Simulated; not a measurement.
Geometry (Å), basis def2-TZVP:
```xyz
5

F     -1.07252    -0.78025    -0.07657
C      0.00969     0.05011    -0.02768
F      1.08241    -0.67367    -0.11382
H     -0.04146     0.56597     0.96221
H      0.00211     0.75758    -0.87880
```

Output of a run of the program:

```
WARN dft: RAYON_NUM_THREADS=1 ignored (pool sized by the plan → 1); use --threads N
Functional definition: B3LYP
integrals: 0.02 GiB planned
580 factors; their error is unknown
mean field: 0.32 GiB planned
mean field evaluation 1: about -6499.8863 eV, gradient 2.8e1 eV
mean field evaluation 2: about -6498.5282 eV, gradient 4.0e1 eV
mean field evaluation 4: about -6502.7482 eV, gradient 1.3e0 eV
mean field evaluation 8: about -6502.7569 eV, gradient 4.9e-2 eV
mean field evaluation 16: about -6502.7677 eV, gradient 1.7e-4 eV
mean field -6502.76767724 eV, -238.9723044045 hartree, gradient 3.1e-5 eV, S^2 0.751580; 2 other end points of the search recorded, 0 dependent functions left out
the calculation of the forces begins
reference -6502.76786782 eV, -238.9723114082 hartree; 14, 13 occupied and 91, 92 virtual orbitals, 580 factors
relax step   1: F+E_penalty+E_count = -6502.83230827 eV  Δ(F+E_penalty+E_count) = +0.000e0 eV  max|allowed force component| = 2.945e0 eV/Å  Δτ_max = 0.0000 Å  (39 SCF iters, accepted)
these checks for a lower state are left out or cut short: starts, cluster_reference, orbital_swaps, neighbouring_geometries, increment
integrals: 0.02 GiB planned
580 factors; their error is unknown
mean field: 0.32 GiB planned
mean field -6502.93253572 eV, -238.9783628419 hartree, gradient 4.2e-5 eV, S^2 0.751711; 0 other end points of the search recorded, 0 dependent functions left out
the calculation of the forces begins
reference -6502.93272025 eV, -238.9783696232 hartree; 14, 13 occupied and 91, 92 virtual orbitals, 580 factors
relax step   2: F+E_penalty+E_count = -6502.99701269 eV  Δ(F+E_penalty+E_count) = -1.647e-1 eV  max|allowed force component| = 1.283e0 eV/Å  Δτ_max = 0.0366 Å  (37 SCF iters, accepted)
these checks for a lower state are left out or cut short: starts, cluster_reference, orbital_swaps, neighbouring_geometries, increment
integrals: 0.02 GiB planned
580 factors; their error is unknown
mean field: 0.32 GiB planned
mean field evaluation 32: about -6502.9809 eV, gradient 5.4e-2 eV
mean field -6502.99351856 eV, -238.9806039197 hartree, gradient 4.6e-5 eV, S^2 0.751941; 0 other end points of the search recorded, 0 dependent functions left out
the calculation of the forces begins
reference -6502.99369889 eV, -238.9806105468 hartree; 14, 13 occupied and 91, 92 virtual orbitals, 580 factors
relax step   3: F+E_penalty+E_count = -6503.05786993 eV  Δ(F+E_penalty+E_count) = -6.086e-2 eV  max|allowed force component| = 3.053e-1 eV/Å  Δτ_max = 0.0417 Å  (38 SCF iters, accepted)
these checks for a lower state are left out or cut short: starts, cluster_reference, orbital_swaps, neighbouring_geometries, increment
integrals: 0.02 GiB planned
580 factors; their error is unknown
mean field: 0.32 GiB planned
mean field -6503.00274646 eV, -238.9809430387 hartree, gradient 1.5e-5 eV, S^2 0.752103; 0 other end points of the search recorded, 0 dependent functions left out
the calculation of the forces begins
reference -6503.00292513 eV, -238.9809496048 hartree; 14, 13 occupied and 91, 92 virtual orbitals, 580 factors
relax step   4: F+E_penalty+E_count = -6503.06706998 eV  Δ(F+E_penalty+E_count) = -9.200e-3 eV  max|allowed force component| = 7.947e-2 eV/Å  Δτ_max = 0.0264 Å  (38 SCF iters, accepted)
these checks for a lower state are left out or cut short: starts, cluster_reference, orbital_swaps, neighbouring_geometries, increment
integrals: 0.02 GiB planned
580 factors; their error is unknown
mean field: 0.32 GiB planned
mean field -6503.00797974 eV, -238.9811353582 hartree, gradient 9.9e-6 eV, S^2 0.752315; 0 other end points of the search recorded, 0 dependent functions left out
the calculation of the forces begins
reference -6503.00815730 eV, -238.9811418834 hartree; 14, 13 occupied and 91, 92 virtual orbitals, 580 factors
relax step   5: F+E_penalty+E_count = -6503.07230781 eV  Δ(F+E_penalty+E_count) = -5.238e-3 eV  max|allowed force component| = 1.172e-1 eV/Å  Δτ_max = 0.0384 Å  (38 SCF iters, accepted)
these checks for a lower state are left out or cut short: starts, cluster_reference, orbital_swaps, neighbouring_geometries, increment
integrals: 0.02 GiB planned
580 factors; their error is unknown
mean field: 0.32 GiB planned
mean field -6503.00850403 eV, -238.9811546257 hartree, gradient 2.4e-5 eV, S^2 0.752404; 0 other end points of the search recorded, 0 dependent functions left out
the calculation of the forces begins
reference -6503.00868179 eV, -238.9811611581 hartree; 14, 13 occupied and 91, 92 virtual orbitals, 580 factors
relax step   6: F+E_penalty+E_count = -6503.07282754 eV  Δ(F+E_penalty+E_count) = -5.197e-4 eV  max|allowed force component| = 2.956e-2 eV/Å  Δτ_max = 0.0144 Å  (35 SCF iters, accepted)
these checks for a lower state are left out or cut short: starts, cluster_reference, orbital_swaps, neighbouring_geometries, increment
integrals: 0.02 GiB planned
580 factors; their error is unknown
mean field: 0.32 GiB planned
mean field evaluation 64: about -6503.0085 eV, gradient 2.6e-5 eV
mean field -6503.00852652 eV, -238.9811554522 hartree, gradient 2.6e-5 eV, S^2 0.752400; 0 other end points of the search recorded, 0 dependent functions left out
the calculation of the forces begins
reference -6503.00870436 eV, -238.9811619878 hartree; 14, 13 occupied and 91, 92 virtual orbitals, 580 factors
relax step   7: F+E_penalty+E_count = -6503.07284994 eV  Δ(F+E_penalty+E_count) = -2.240e-5 eV  max|allowed force component| = 4.226e-3 eV/Å  Δτ_max = 0.0009 Å  (38 SCF iters, accepted)
these checks for a lower state are left out or cut short: starts, cluster_reference, orbital_swaps, neighbouring_geometries, increment
integrals: 0.02 GiB planned
580 factors; their error is unknown
mean field: 0.32 GiB planned
mean field -6503.00852843 eV, -238.9811555225 hartree, gradient 2.6e-5 eV, S^2 0.752401; 0 other end points of the search recorded, 0 dependent functions left out
the calculation of the forces begins
reference -6503.00870627 eV, -238.9811620580 hartree; 14, 13 occupied and 91, 92 virtual orbitals, 580 factors
relax step   8: F+E_penalty+E_count = -6503.07285109 eV  Δ(F+E_penalty+E_count) = -1.151e-6 eV  max|allowed force component| = 1.707e-3 eV/Å  Δτ_max = 0.0004 Å  (38 SCF iters, accepted)
integrals: 0.02 GiB planned
580 factors; their error is unknown
mean field: 0.32 GiB planned
mean field evaluation 96: about -6502.9030 eV, gradient 1.4e0 eV
mean field -6503.00852843 eV, -238.9811555225 hartree, gradient 2.6e-5 eV, S^2 0.752401; 3 other end points of the search recorded, 0 dependent functions left out
the calculation of the forces begins
reference -6503.00870627 eV, -238.9811620580 hartree; 14, 13 occupied and 91, 92 virtual orbitals, 580 factors
Total energy: -6503.07302893 eV, -238.9835258719 hartree
Atom 0 at    -1.095856    -0.762774    -0.098930 Å, force     0.000523    -0.000398    -0.000016 eV/Å
Atom 1 at    -0.008073     0.106505    -0.014610 Å, force    -0.000054     0.001707     0.000008 eV/Å
Atom 2 at     1.135564    -0.688002    -0.097523 Å, force    -0.000488    -0.000450     0.000072 eV/Å
Atom 3 at    -0.022853     0.526834     1.085659 Å, force     0.000058    -0.000440    -0.000413 eV/Å
Atom 4 at    -0.028554     0.737179    -1.009257 Å, force    -0.000039    -0.000418     0.000349 eV/Å
Dipole moment:     0.016398    -0.489061    -0.049147 e Å
```

Q: Write an input that produces this run.

A: One answer among several that fit: 
Input:
```yaml
crystal:
  periodic: [false, false, false]
  atoms:
    - {symbol: F, position_ang: [-1.07251611, -0.78025077, -0.07656865]}
    - {symbol: C, position_ang: [0.00968868, 0.05010962, -0.02768454]}
    - {symbol: F, position_ang: [1.08240768, -0.67366981, -0.11381628]}
    - {symbol: H, position_ang: [-0.04145791, 0.56597232, 0.96220955]}
    - {symbol: H, position_ang: [0.00210604, 0.75758020, -0.87880220]}
basis:
  gaussian:
    orbitals: def2-TZVP
hamiltonian:
  xc: b3lyp
  dispersion: d3bj
total_charge: -1
magnetization: {spin_polarized: true, initial_magnetization: 1}
relax: {f_tol: 0.002, max_steps: 150}
```
